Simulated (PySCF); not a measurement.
C₄H₄F₂.
Bonds: C1–C2 (triple), C2–C3, C3–C4, C3–F5, C3–F6. Hydrogens: H7 on C1; H8, H9, H10 on C4.

Linear response at PBE0/def2-SVPD (PySCF, frozen core in the response, non-relativistic). Isolated species at its PBE0-D3(BJ)/def2-SVP geometry, gas phase.

Static isotropic polarisability: 48.41 au (7.17 Å³), principal values 40.2, 41.9, 63.1 au.

(1) What is the polarisability at 1064 nm and at the sodium D line?

(2) What is the isotropic C6 coefficient between two such molecules, C6 = (3/π)∫α(iω)² dω?

(3) Which effective excitation energy ω̄ makes London's formula C6 = (3/4)α²ω̄ exact here?

(4) What molar refraction at the D line follows from R = (4π/3)·N_A·α′, with α′ the polarisability volume?

(5) How many electrons N does the Slater–Kirkwood formula C6 = (3/4)·√N·α^(3/2) need to give this C6?

(6) What three-body coefficient follows from the one-pole estimate C9 = (3/4)·α·C6?

(7) The lowest 10 singlets have (eV, f): 6.48, 0.000; 6.81, 0.000; 6.85, 0.001; 8.26, 0.064; 8.34, 0.049; 8.88, 0.000; 8.95, 0.002; 9.03, 0.001; 9.14, 0.119; 9.53, 0.434. What share of the static polarisability do they carry in the sum over states α = Σ f/ω²?

Results:

(1) 48.76 au at 1064 nm (+0.7 %), 49.58 au at 589.3 nm (+2.4 %). The rise at 589.3 nm is 3.34 times that at 1064 nm; a pure ω² law gives 3.26. The lowest singlet lies at 191 nm, shorter than both wavelengths.

(2) 1054 au (Eh·bohr⁶) by a ten-point quadrature over imaginary frequencies, which is 630 eV·Å⁶ or 60.8 J·nm⁶/mol.

(3) ω̄ = 4·C6/(3α²) = 0.600 Eh = 16.3 eV. A one-pole form α(ω) = α/(1 − ω²/ω̄²) fitted to the 1064 nm value gives 13.8 eV. London's choice of the ionisation energy (11.18 eV, ΔSCF at the same level) gives C6 = 722 au, 32 % too low.

(4) α′ = 7.35 Å³ gives R = 18.53 cm³/mol, for isolated, non-vibrating species.

(5) N = (4·C6/3)²/α³ = 17.4; the species has 46 electrons in all.

(6) 38300 au. This is an estimate from the two numbers above, not a computed integral.

(7) 5.85 au, 12.1 % of α; the largest term, 3.53 au, is that of the state at 9.53 eV. Their oscillator strengths add up to 0.67. Higher states carry the rest.

On one thread, Arm Neoverse N1 (aarch64), on a shared host, this took 83 s wall and 0.69 GiB of memory at its peak. This is the whole response run at PBE0/def2-SVPD, SCF included.
